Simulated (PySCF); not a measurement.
A GIAO shielding run with PySCF 2.14.0 with density-fitted response routines (density fitting, non-relativistic, gas phase) on `CC(C)[N+](=O)[O-]`, C₃H₇NO₂:

```
$ OMP_NUM_THREADS=1 python probes_run.py task.json out

{"job": {"kind": "nmr", "xc": "B97-D", "basis": "pcSseg-1", "pop": false}, "charge": 0, "multiplicity": 1}
C     -0.884266    -0.696468    -0.532429
C     -0.073310     0.524471    -0.914770
C      1.419875     0.264514    -0.989326
N     -0.303633     1.609335     0.113112
O     -0.672626     2.686401    -0.290226
O     -0.083197     1.324986     1.267775
H     -0.565744    -1.072376     0.449773
H     -1.959023    -0.467110    -0.491036
H     -0.731412    -1.487013    -1.281077
H     -0.440181     0.971664    -1.847896
H      1.623994    -0.488601    -1.763784
H      1.789682    -0.112532    -0.024944
H      1.970657     1.180776    -1.247044
```

Hardware: 1 thread of an Arm Neoverse V2, shared host.

(1) How large is the calculation?

(2) How long does it take, and how much memory does it need?

(3) And these other runs on the same molecule and hardware: GIAO shielding at B3LYP/pcSseg-1; GIAO shielding at KT2/pcSseg-1; GIAO shielding at KT3/pcSseg-1; GIAO shielding at PBE0/pcSseg-1; GIAO shielding at mPW1PW91/pcSseg-1?

## Answers

(1) 48 electrons, 137 basis functions and 705 auxiliary functions.

(2) 14 s of wall time, with 16 SCF cycles; peak memory 0.84 GiB. Times on a shared host scatter by some tens of per cent.

(3) B3LYP/pcSseg-1: 137 functions, 7.9 s; KT2/pcSseg-1: 137 functions, 14 s; KT3/pcSseg-1: 137 functions, 14 s; PBE0/pcSseg-1: 137 functions, 7.8 s; mPW1PW91/pcSseg-1: 137 functions, 8 s.
